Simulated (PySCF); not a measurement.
Input file for PySCF: R-MP2/6-31G* on C2H4O (SMILES CC=O), a point of a bond scan (R = 1.200 Å).

```python
from pyscf import gto, scf, dft, mp
from pyscf.data.elements import chemcore

mol = gto.M(
    atom='''
    C    -1.15037850    0.20769408   -0.11331610
    C     0.02485780    0.26183016    0.12460074
    O     0.81709388   -0.60698699   -0.13025666
    H    -1.43028671    1.04635576   -0.75764252
    H    -1.71561712    0.32455329    0.81604271
    H    -1.40678075   -0.73523191   -0.59229731
    H     0.36192154    1.20006309    0.61605440
    ''',
    basis='6-31g*',
    cart=True,
    charge=0, spin=0, verbose=3, max_memory=1800)
mf = scf.RHF(mol)
mf.conv_tol = 1e-8
mf.max_cycle = 100
mf.kernel()
if not mf.converged:
    mf = mf.newton().run(mf.mo_coeff, mf.mo_occ)
pt = mp.MP2(mf, frozen=chemcore(mol)).run()
```

Program output:

```
converged SCF energy = -152.82163999021
E(RMP2) = -153.254846155937  E_corr = -0.433206165726295
E(SCS-RMP2) = -153.244924548314  E_corr = -0.42328455810379
```

The calculation finished and met its thresholds.

Cost: about 0.28 core-seconds (a rough figure).
